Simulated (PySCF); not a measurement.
# Solver options tried on BH

Aim: find out which solver settings change the answer for BH.

Computed with PySCF 2.14.0. Level: method and basis as typed in the scripts.

## Step 1: Starting geometry

BH: 2 atoms, charge 0, spin multiplicity 1.

Bond lengths: B1–H2 1.305 Å.

## Step 2: The base run

input.py reads:

```python
from pyscf import gto, scf, mcscf

mol = gto.M(
    atom='B 0 0 0; H 0 0 1.305',
    basis='crenbl',
    ecp={'B': 'crenbl'},
    charge=0,
    spin=0,
    verbose=4,
)
mf = scf.RHF(mol)
mf.kernel()
mc = mcscf.CASSCF(mf, 2, 2)
mc.kernel()
mc.analyze()
mf.dip_moment()
print('orbital energies (hartree):', mf.mo_energy[..., max(0, mol.nelec[1]-3):mol.nelec[0]+3].round(4))
```

Run with:

```bash
> OMP_NUM_THREADS=1 python input.py
```

Its log is not repeated here.

Base result: E(SCF) = -3.123209 Eh, 7 cycles, E(CAS) − E(SCF) = -0.01812 Eh, μ = 1.62 D (of the SCF density).

The bond length is a typed value, not an optimised one.

## Step 3: Level shift 1 hartree

Run 1 changes level shift: none → 1 hartree.

input.py: that of step 2 with these lines changed.

```diff
@@ -11,2 +11,3 @@
 mf = scf.RHF(mol)
+mf.level_shift = 1.0
 mf.kernel()
```

Run with:

```bash
> OMP_NUM_THREADS=1 python input.py
```

What it wrote:

```text
PySCF version 2.14.0

[INPUT] verbose = 4
[INPUT] num. atoms = 2
[INPUT] num. electrons = 4
[INPUT] charge = 0
[INPUT] spin (= nelec alpha-beta = 2S) = 0
[INPUT] symmetry False subgroup None
[INPUT] Mole.unit = angstrom
[INPUT] Symbol           X                Y                Z      unit          X                Y                Z       unit  Magmom
[INPUT]  1 B      0.000000000000   0.000000000000   0.000000000000 AA    0.000000000000   0.000000000000   0.000000000000 Bohr   0.0
[INPUT]  2 H      0.000000000000   0.000000000000   1.305000000000 AA    0.000000000000   0.000000000000   2.466092592557 Bohr   0.0

nuclear repulsion = 1.21649933544828
number of shells = 12
number of NR pGTOs = 20
number of NR cGTOs = 20
basis = crenbl
ecp = {'B': 'crenbl'}

******** <class 'pyscf.scf.hf.RHF'> ********
method = RHF
initial guess = minao
damping factor = 0
level_shift factor = 1.0
DIIS = <class 'pyscf.scf.diis.CDIIS'>
diis_start_cycle = 1
diis_space = 8
diis_damp = 0
SCF conv_tol = 1e-09
SCF conv_tol_grad = None
SCF max_cycles = 50
direct_scf = True
direct_scf_tol = 1e-13
Set gradient conv threshold to 3.16228e-05
Initial guess from minao.
init E= -1.75864907046448
  HOMO = 0.444576260819214  LUMO = 0.852382956228294  gap/eV = 11.09699
cycle= 1 E= -3.08933240611109  delta_E= -1.33  |g|= 0.46  |ddm|= 1.15
  HOMO = -0.359549415623214  LUMO = 1.02334465229338  gap/eV = 37.63046
cycle= 2 E= -3.11017136625022  delta_E= -0.0208  |g|= 0.125  |ddm|= 0.175
  HOMO = -0.3535577035337  LUMO = 1.03676543557575  gap/eV = 37.83262
cycle= 3 E= -3.1169468170813  delta_E= -0.00678  |g|= 0.0784  |ddm|= 0.115
  HOMO = -0.341978188625763  LUMO = 1.05055250035123  gap/eV = 37.89269
cycle= 4 E= -3.12041299219302  delta_E= -0.00347  |g|= 0.0488  |ddm|= 0.0928
  HOMO = -0.343403762877183  LUMO = 1.04920386462755  gap/eV = 37.89478
cycle= 5 E= -3.12199720690145  delta_E= -0.00158  |g|= 0.0304  |ddm|= 0.0768
  HOMO = -0.342922376805262  LUMO = 1.04946044260779  gap/eV = 37.88867
cycle= 6 E= -3.12269434843729  delta_E= -0.000697  |g|= 0.0192  |ddm|= 0.0686
  HOMO = -0.343643459779626  LUMO = 1.04917735532969  gap/eV = 37.90058
cycle= 7 E= -3.12299047968464  delta_E= -0.000296  |g|= 0.0123  |ddm|= 0.0543
  HOMO = -0.343764305869526  LUMO = 1.04888156547423  gap/eV = 37.89582
cycle= 8 E= -3.12311573787357  delta_E= -0.000125  |g|= 0.00793  |ddm|= 0.0392
  HOMO = -0.344002579546915  LUMO = 1.04876541800861  gap/eV = 37.89915
cycle= 9 E= -3.12316900102921  delta_E= -5.33e-05  |g|= 0.00516  |ddm|= 0.0273
  HOMO = -0.344086865077087  LUMO = 1.04870458344635  gap/eV = 37.89979
cycle= 10 E= -3.12319189914086  delta_E= -2.29e-05  |g|= 0.00337  |ddm|= 0.0185
  HOMO = -0.344117801690127  LUMO = 1.04867789641665  gap/eV = 37.89990
cycle= 11 E= -3.12320181374208  delta_E= -9.91e-06  |g|= 0.00221  |ddm|= 0.0125
  HOMO = -0.34413824239353  LUMO = 1.0486777208141  gap/eV = 37.90045
cycle= 12 E= -3.12320611036144  delta_E= -4.3e-06  |g|= 0.00146  |ddm|= 0.00845
  HOMO = -0.344138489216  LUMO = 1.04867962218677  gap/eV = 37.90051
cycle= 13 E= -3.12320797927291  delta_E= -1.87e-06  |g|= 0.000962  |ddm|= 0.00568
  HOMO = -0.344144888453268  LUMO = 1.0486765232401  gap/eV = 37.90060
cycle= 14 E= -3.12320879773529  delta_E= -8.18e-07  |g|= 0.000636  |ddm|= 0.00383
  HOMO = -0.344145245240221  LUMO = 1.04867453168979  gap/eV = 37.90056
cycle= 15 E= -3.1232091573199  delta_E= -3.6e-07  |g|= 0.000421  |ddm|= 0.00259
  HOMO = -0.344145794876141  LUMO = 1.04867489237694  gap/eV = 37.90058
cycle= 16 E= -3.12320931511594  delta_E= -1.58e-07  |g|= 0.000279  |ddm|= 0.00174
  HOMO = -0.344146821689313  LUMO = 1.04867423657248  gap/eV = 37.90059
cycle= 17 E= -3.12320938466451  delta_E= -6.95e-08  |g|= 0.000185  |ddm|= 0.00116
  HOMO = -0.344146950569612  LUMO = 1.04867404668259  gap/eV = 37.90059
cycle= 18 E= -3.12320941530652  delta_E= -3.06e-08  |g|= 0.000123  |ddm|= 0.000779
  HOMO = -0.344147091286361  LUMO = 1.04867410026945  gap/eV = 37.90060
cycle= 19 E= -3.12320942882797  delta_E= -1.35e-08  |g|= 8.17e-05  |ddm|= 0.000521
  HOMO = -0.344147094615999  LUMO = 1.04867405698226  gap/eV = 37.90059
cycle= 20 E= -3.1232094348019  delta_E= -5.97e-09  |g|= 5.43e-05  |ddm|= 0.000348
  HOMO = -0.344147095299349  LUMO = 1.04867407897008  gap/eV = 37.90059
cycle= 21 E= -3.12320943744604  delta_E= -2.64e-09  |g|= 3.61e-05  |ddm|= 0.000233
  HOMO = -0.344147074888891  LUMO = 1.04867411424557  gap/eV = 37.90060
cycle= 22 E= -3.12320943861659  delta_E= -1.17e-09  |g|= 2.41e-05  |ddm|= 0.000156
  HOMO = -0.344147064080391  LUMO = 1.04867412584893  gap/eV = 37.90060
cycle= 23 E= -3.12320943913486  delta_E= -5.18e-10  |g|= 1.6e-05  |ddm|= 0.000104
  HOMO = -0.344145823721942  LUMO = 0.0486757840766507  gap/eV = 10.68922
Extra cycle  E= -3.12320943948038  delta_E= -3.46e-10  |g|= 6.31e-06  |ddm|= 0.000134
converged SCF energy = -3.12320943948038

******** <class 'pyscf.mcscf.mc1step.CASSCF'> ********
CAS (1e+1e, 2o), ncore = 1, nvir = 17
max_cycle_macro = 50
max_cycle_micro = 4
conv_tol = 1e-07
conv_tol_grad = None
orbital rotation max_stepsize = 0.02
orbital rotation threshold for CI restart = 0.01
augmented hessian ah_max_cycle = 30
augmented hessian ah_conv_tol = 1e-12
augmented hessian ah_linear dependence = 1e-14
augmented hessian ah_level shift = 1e-08
augmented hessian ah_start_tol = 2.5
augmented hessian ah_start_cycle = 3
augmented hessian ah_grad_trust_region = 3
kf_trust_region = 3
kf_interval = 4
ci_response_space = 4
ci_grad_trust_region = 3
with_dep4 0
natorb = False
canonicalization = True
sorting_mo_energy = False
ao2mo_level = 2
internal_rotation = False
******** <class 'pyscf.fci.direct_spin1.FCISolver'> ********
max. cycles = 50
conv_tol = 1e-08
davidson only = False
linear dependence = 1e-12
level shift = 0.001
max iter space = 12
nroots = 1
pspace_size = 400
spin = None
CASCI E = -3.12792427061315  S^2 = 0.0000000
Set conv_tol_grad to 0.000316228
macro iter   1 ( 21 JK    4 micro), CASSCF E = -3.13664498135543  dE = -8.72071074e-03  S^2 = 0.0000000
               |grad[o]|=0.0113  |grad[c]|=0.0143  |ddm|=0.0573  |maxRot[o]|=0.303
macro iter   2 ( 19 JK    4 micro), CASSCF E = -3.13976726062950  dE = -3.12227927e-03  S^2 = 0.0000000
               |grad[o]|=0.011  |grad[c]|=0.00979  |ddm|=0.0107  |maxRot[o]|= 0.17
macro iter   3 ( 21 JK    4 micro), CASSCF E = -3.14114879499679  dE = -1.38153437e-03  S^2 = 0.0000000
               |grad[o]|=0.00881  |grad[c]|=0.0151  |ddm|=0.025  |maxRot[o]|=0.162
macro iter   4 ( 20 JK    4 micro), CASSCF E = -3.14131603761447  dE = -1.67242618e-04  S^2 = 0.0000000
               |grad[o]|=0.00437  |grad[c]|=0.0038  |ddm|=0.0114  |maxRot[o]|=0.0976
macro iter   5 ( 11 JK    2 micro), CASSCF E = -3.14132645843974  dE = -1.04208253e-05  S^2 = 0.0000000
               |grad[o]|=0.00121  |grad[c]|=0.000143  |ddm|=0.00113  |maxRot[o]|=0.147
macro iter   6 (  3 JK    1 micro), CASSCF E = -3.14132668241390  dE = -2.23974159e-07  S^2 = 0.0000000
               |grad[o]|=0.000169  |grad[c]|=0.000128  |ddm|=0.000274  |maxRot[o]|=0.00785
macro iter   7 (  3 JK    1 micro), CASSCF E = -3.14132668993863  dE = -7.52473373e-09  S^2 = 0.0000000
               |grad[o]|=2.93e-05  |grad[c]|=2.47e-05  |ddm|=5.32e-05  |maxRot[o]|=0.00132
1-step CASSCF converged in   7 macro ( 98 JK  20 micro) steps
CASSCF canonicalization
Density matrix diagonal elements [1.92594194 0.07405806]
CASSCF energy = -3.14132668993863
CASCI E = -3.14132668993863  E(CI) = -1.38947051081481  S^2 = 0.0000000
Natural occ [1.92594194 0.07405806]
Natural orbital (expansion on meta-Lowdin AOs) in CAS space
               #1        #2
0 B 2s          -0.89902   0.00000
0 B 3s          -0.03740   0.00000
0 B 4s          -0.10722   0.00000
0 B 5s          -0.09262   0.00000
0 B 2px         -0.00000   0.89544
0 B 2py         -0.00000   0.43291
0 B 2pz         -0.39971  -0.00000
0 B 3px          0.00000   0.08434
0 B 3py          0.00000   0.04077
0 B 3pz          0.03952  -0.00000
0 B 4px          0.00000   0.03676
0 B 4py          0.00000   0.01777
0 B 4pz          0.01506  -0.00000
0 B 5px         -0.00000  -0.01655
0 B 5py         -0.00000  -0.00800
0 B 5pz         -0.00999   0.00000
1 H 1s           0.09039   0.00000
1 H 2s          -0.01358   0.00000
1 H 3s          -0.01522   0.00000
1 H 4s           0.00604  -0.00000
<mo_coeff-mcscf|mo_coeff-hf>  1      1        0.82161151
<mo_coeff-mcscf|mo_coeff-hf>  1      2       -0.57001904
<mo_coeff-mcscf|mo_coeff-hf>  2      1        0.57001062
<mo_coeff-mcscf|mo_coeff-hf>  2      2        0.82148738
<mo_coeff-mcscf|mo_coeff-hf>  3      3        0.90090867
<mo_coeff-mcscf|mo_coeff-hf>  3      8       -0.43100053
<mo_coeff-mcscf|mo_coeff-hf>  4      4        0.99882735
<mo_coeff-mcscf|mo_coeff-hf>  5      5        0.99981870
<mo_coeff-mcscf|mo_coeff-hf>  6      6        0.99957362
<mo_coeff-mcscf|mo_coeff-hf>  7      3        0.43070792
<mo_coeff-mcscf|mo_coeff-hf>  7      8        0.90224428
<mo_coeff-mcscf|mo_coeff-hf>  8      7        0.99952264
<mo_coeff-mcscf|mo_coeff-hf>  9      9        0.99997404
<mo_coeff-mcscf|mo_coeff-hf>  10     10       0.99996023
<mo_coeff-mcscf|mo_coeff-hf>  11     11       0.99996573
<mo_coeff-mcscf|mo_coeff-hf>  12     12       0.51352969
<mo_coeff-mcscf|mo_coeff-hf>  12     13       0.85767659
<mo_coeff-mcscf|mo_coeff-hf>  13     12       0.85796663
<mo_coeff-mcscf|mo_coeff-hf>  13     13      -0.51370335
<mo_coeff-mcscf|mo_coeff-hf>  14     14       0.99999386
<mo_coeff-mcscf|mo_coeff-hf>  15     15       0.99999988
<mo_coeff-mcscf|mo_coeff-hf>  16     16       0.96215663
<mo_coeff-mcscf|mo_coeff-hf>  17     17       0.96213413
<mo_coeff-mcscf|mo_coeff-hf>  18     18       0.99999993
<mo_coeff-mcscf|mo_coeff-hf>  19     19       1.00000000
<mo_coeff-mcscf|mo_coeff-hf>  20     20       0.99999999
** Largest CI components **
  [alpha occ-orbitals] [beta occ-orbitals]            CI coefficient
  [0]                  [0]                            -0.981310843124
  [1]                  [1]                             0.192429283550
 ** Mulliken pop on meta-lowdin orthogonal AOs  **
 ** Mulliken pop  **
pop of  0 B 2s            1.65544
pop of  0 B 3s            0.01337
pop of  0 B 4s            0.02237
pop of  0 B 5s            0.01660
pop of  0 B 2px           0.05938
pop of  0 B 2py           0.01388
pop of  0 B 2pz           1.17339
pop of  0 B 3px           0.00053
pop of  0 B 3py           0.00012
pop of  0 B 3pz           0.00636
pop of  0 B 4px           0.00010
pop of  0 B 4py           0.00002
pop of  0 B 4pz           0.00044
pop of  0 B 5px           0.00002
pop of  0 B 5py           0.00000
pop of  0 B 5pz           0.00020
pop of  1 H 1s            1.03419
pop of  1 H 2s            0.00223
pop of  1 H 3s            0.00045
pop of  1 H 4s            0.00091
 ** Mulliken atomic charges  **
charge of    0B =      0.03778
charge of    1H =     -0.03778
Mulliken spin population analysis on meta-Lowdin AOs:
 ** Mulliken pop on meta-lowdin orthogonal AOs  **
 ** Mulliken pop  **
pop of  0 B 2s            0.00000
pop of  0 B 3s            0.00000
pop of  0 B 4s            0.00000
pop of  0 B 5s            0.00000
pop of  0 B 2px          -0.00000
pop of  0 B 2py          -0.00000
pop of  0 B 2pz          -0.00000
pop of  0 B 3px          -0.00000
pop of  0 B 3py          -0.00000
pop of  0 B 3pz          -0.00000
pop of  0 B 4px           0.00000
pop of  0 B 4py           0.00000
pop of  0 B 4pz          -0.00000
pop of  0 B 5px          -0.00000
pop of  0 B 5py          -0.00000
pop of  0 B 5pz          -0.00000
pop of  1 H 1s           -0.00000
pop of  1 H 2s            0.00000
pop of  1 H 3s            0.00000
pop of  1 H 4s           -0.00000
 ** Mulliken atomic charges  **
charge of    0B =      3.00000
charge of    1H =      1.00000
spop of 0 B 2s          0.00000
spop of 0 B 3s          0.00000
spop of 0 B 4s          0.00000
spop of 0 B 5s          0.00000
spop of 0 B 2px        -0.00000
spop of 0 B 2py        -0.00000
spop of 0 B 2pz        -0.00000
spop of 0 B 3px        -0.00000
spop of 0 B 3py        -0.00000
spop of 0 B 3pz        -0.00000
spop of 0 B 4px         0.00000
spop of 0 B 4py         0.00000
spop of 0 B 4pz        -0.00000
spop of 0 B 5px        -0.00000
spop of 0 B 5py        -0.00000
spop of 0 B 5pz        -0.00000
spop of 1 H 1s         -0.00000
spop of 1 H 2s          0.00000
spop of 1 H 3s          0.00000
spop of 1 H 4s         -0.00000
Mulliken atomic spins:
spin of  0B =      0.00000
spin of  1H =      0.00000
Dipole moment(X, Y, Z, Debye): -0.00000, -0.00000,  1.61717
orbital energies (hartree): [-0.6379 -0.3441  0.0487  0.0487  0.154 ]
```

Wall time 1.4 s (1 thread of Arm Neoverse V1, shared host).

This run: E(SCF) = -3.123209 Eh (no change), 23 cycles, E(CAS) − E(SCF) = -0.01812 Eh, μ = 1.62 D (of the SCF density).

Natural occupations of the active orbitals: 1.93, 0.07. All lie within 0.1 of a whole number.

(Continued in part 2 of 3.)
